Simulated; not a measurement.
# CH3OSi−: structure from calculated spectroscopic constants

These gas-phase data were calculated for one isomer of CH3OSi− at PBE0-D3(BJ)/def2-SVPD (harmonic, unscaled wavenumbers; equilibrium rotational constants with average atomic masses):

| Item | Value |
| --- | --- |
| rotational constants | 25.55, 7.256, 5.86 GHz |
| all wavenumbers above 1500 cm⁻¹ | 3090, 3089, 2982 |

Candidates:

(1) `C1O[SiH-]1`, a singlet
(2) `C=[SiH][O-]`, a singlet
(3) `C[Si-]=O`, a singlet

Question: Which candidate do the data belong to?

Answer: Candidate (3). No mode falls between 2000 and 2380 cm⁻¹, where the Si–H stretch of (2) would stand. 3 modes lie between 2750 and 3290 cm⁻¹, one for each C–H bond, while (1) has 2.

The same quantities for all candidates:

|  | rotational constants (GHz) | wavenumbers above 1500 cm⁻¹ | E above the lowest, PBE0-D3(BJ)/def2-SVPD (kcal/mol) |
| --- | --- | --- | --- |
| (1) | 24.75, 10.05, 8.061 | 3044, 2982, 1803 | 27.1 |
| (2) | 45.76, 6.799, 5.92 | 3218, 3118, 2076 | 3.8 |
| (3) | 25.55, 7.256, 5.86 | 3090, 3089, 2982 | 0.0 |

Harmonic stretches to hydrogen usually lie a few per cent above observed fundamentals. Each candidate is one conformer. Programs: an electronic-structure code.

Run times: 6 timed runs behind this (inputs of 6 atoms) took 17 s to 1.7 min of wall time each (median 59 s), on one thread of Intel Xeon at 2.5 GHz (Skylake/Cascade Lake). Launch command: `dft run input.yaml --threads 1 --pin off --max-ram 2610MiB --events-out events.jsonl --progress --plain --runs-dir runs`. The hosts were shared with other jobs. The program was a development build.
